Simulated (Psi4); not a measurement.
# AlH3O (AlH2(OH)): PBE/STO-3G (sweep point 1)

What is the vertical ionisation energy of AlH3O (AlH2(OH)) at PBE/STO-3G (sweep point 1)? 

Program for the calculation: Psi4 1.11.

## 1. The structure to begin with

The species is AlH3O (5 atoms), meant as a singlet with charge 0. SMILES: `[H][Al]([H])[OH]`. The shape comes from GFN2-xTB, which is rough for such elements, and wasn't checked as a minimum.

Bond lengths: Al1–O4 1.636 Å, Al1–H2 1.532 Å, Al1–H3 1.531 Å, O4–H5 0.949 Å. Angles: Al1–O4–H5 179.6°, H2–Al1–O4 120.0°, H3–Al1–O4 120.0°, H2–Al1–H3 120.0°.

## 2. The energy at PBE/STO-3G (sweep point 1)

Contents of alh3o.dat:

```
memory 1600 MB

molecule mol {
  0 1
  Al     0.271770     0.451120    -0.109270
  H      1.798980     0.417230    -0.221380
  H     -0.481020     1.769010    -0.311810
  O     -0.555450    -0.920030     0.226660
  H     -1.034280    -1.717330     0.415800
  symmetry c1
}

set {
  puream               true
  scf_type             pk
  dft_radial_points    99
  dft_spherical_points 590
}

energy("pbe/STO-3G")
```

Launch:

```
$ psi4 alh3o.dat alh3o.out -n 1
```

alh3o.out (excerpt; [...] marks lines left out):

```text
[...]
  Running in c1 symmetry.
[...]
  Nuclear repulsion =   53.319648554988760
[...]
  Multiplicity = 1
[...]
  Nalpha       = 12
  Nbeta        = 12
[...]
    Number of basis functions: 17
[...]
   @RKS iter   1:  -315.12094889261624   -9.04285e-01   2.05905e-02 DIIS/ADIIS
[...]
   @RKS iter   8:  -315.21185435763698   -3.34182e-10   9.50265e-08 DIIS
[...]
    Orbital Energies [Eh]
    ---------------------
    Doubly Occupied:
       1A    -54.723026     2A    -18.372519     3A     -3.711358
       4A     -2.260634     5A     -2.255568     6A     -2.252041
       7A     -0.764968     8A     -0.367074     9A     -0.227605
      10A     -0.161561    11A     -0.088473    12A     -0.051549
[...]
  @RKS Final Energy:  -315.21185435763698
   => Energetics <=
    Nuclear Repulsion Energy =             53.3196485549887598
    One-Electron Energy =                -546.4370180764851739
    Two-Electron Energy =                 206.2609469155851230
    DFT Exchange-Correlation Energy =     -28.3554317517256926
    Empirical Dispersion Energy =           0.0000000000000000
    VV10 Nonlocal Energy =                  0.0000000000000000
    Total Energy =                       -315.2118543576369802
[...]
 Multipole Moments:
 ------------------------------------------------------------------------------------
     Multipole            Electronic (a.u.)      Nuclear  (a.u.)        Total (a.u.)
 ------------------------------------------------------------------------------------
 L = 1.  Multiply by 2.5417464519 to convert [e a0] to [Debye]
 Dipole X            :         -0.3678074            0.0632259           -0.3045815
 Dipole Y            :         -0.6094606            0.1018853           -0.5075753
 Dipole Z            :          0.1517249           -0.0305793            0.1211456
 Magnitude           :                                                    0.6042176
[...]
```

Run time: 6.9 s. Hardware: 1 thread of AMD EPYC 7R43 (Zen 3), shared host; peak memory 0.33 GiB.

## 3. The doublet cation, same level

Contents of calc.dat:

```
memory 1600 MB

molecule {
  1 2
  Al     0.271770     0.451120    -0.109270
  H      1.798980     0.417230    -0.221380
  H     -0.481020     1.769010    -0.311810
  O     -0.555450    -0.920030     0.226660
  H     -1.034280    -1.717330     0.415800
  symmetry c1
}

set basis STO-3G
set reference uks
set puream true
set scf_type pk
set dft_radial_points 99
set dft_spherical_points 590
set maxiter 150

energy_value, wavefunction = energy('pbe', return_wfn=True)
```

Launch:

```
$ psi4 -i calc.dat -o calc.out -n 1
```

calc.out:

```text
[...]
  Running in c1 symmetry.
[...]
  Nuclear repulsion =   53.319648554988760
[...]
  Multiplicity = 2
[...]
  Nalpha       = 12
  Nbeta        = 11
[...]
    Number of basis functions: 17
[...]
   @UKS iter   1:  -314.92765266334561   -7.10989e-01   1.46946e-02 ADIIS/DIIS
[...]
   @UKS iter  10:  -314.97521514233705   -1.03984e-09   1.12461e-07 DIIS
[...]
   @S^2 Observed:                7.539641151E-01
[...]
    Orbital Energies [Eh]
    ---------------------
    Alpha Occupied:
       1A    -55.088611     2A    -18.849466     3A     -4.066453
       4A     -2.614038     5A     -2.610691     6A     -2.608086
       7A     -1.160737     8A     -0.732427     9A     -0.551625
      10A     -0.528173    11A     -0.471292    12A     -0.460159
    Alpha Virtual:
      13A     -0.135876    14A     -0.103446    15A      0.043835
      16A      0.170324    17A      0.202890
    Beta Occupied:
[...]
  @UKS Final Energy:  -314.97521514233705
   => Energetics <=
    Nuclear Repulsion Energy =             53.3196485549887598
    One-Electron Energy =                -537.9057696567701896
    Two-Electron Energy =                 197.4612912155729987
    DFT Exchange-Correlation Energy =     -27.8503852561286145
    Empirical Dispersion Energy =           0.0000000000000000
    VV10 Nonlocal Energy =                  0.0000000000000000
    Total Energy =                       -314.9752151423370492
[...]
 Multipole Moments:
 ------------------------------------------------------------------------------------
     Multipole            Electronic (a.u.)      Nuclear  (a.u.)        Total (a.u.)
 ------------------------------------------------------------------------------------
 L = 1.  Multiply by 2.5417464519 to convert [e a0] to [Debye]
 Dipole X            :         -0.2429726            0.0632259           -0.1797467
 Dipole Y            :         -0.4039109            0.1018853           -0.3020256
 Dipole Z            :          0.0997360           -0.0305793            0.0691567
 Magnitude           :                                                    0.3582052
[...]
```

Run time: 9 s. Hardware: 1 thread of AMD EPYC 7R43 (Zen 3), shared host; peak memory 0.33 GiB.

## 4. Summary of results

Level: PBE/STO-3G (sweep point 1).

| quantity | value |
| --- | --- |
| singlet AlH3O: total energy | -315.21185 Eh |
| singlet AlH3O: dipole moment | 1.54 D |
| singlet AlH3O: HOMO energy | -1.40 eV |
| singlet AlH3O: LUMO energy | 4.59 eV |
| singlet AlH3O: HOMO–LUMO gap | 5.99 eV |
| doublet cation: total energy | -314.97522 Eh |
| doublet cation: HOMO energy (highest over α and β) | -12.39 eV |
| doublet cation: LUMO energy (lowest over α and β) | -11.04 eV |
| doublet cation: ⟨S²⟩ | 0.754 |
| vertical ionisation energy (to the doublet cation) | 6.439 eV |

**Reading.** The vertical ionisation energy comes to 6.44 eV (621 kJ/mol). The negative HOMO energy of the first species, 1.40 eV, lies 5.04 eV below that difference. In a minimal basis such a difference can be off by several eV, whatever the method.
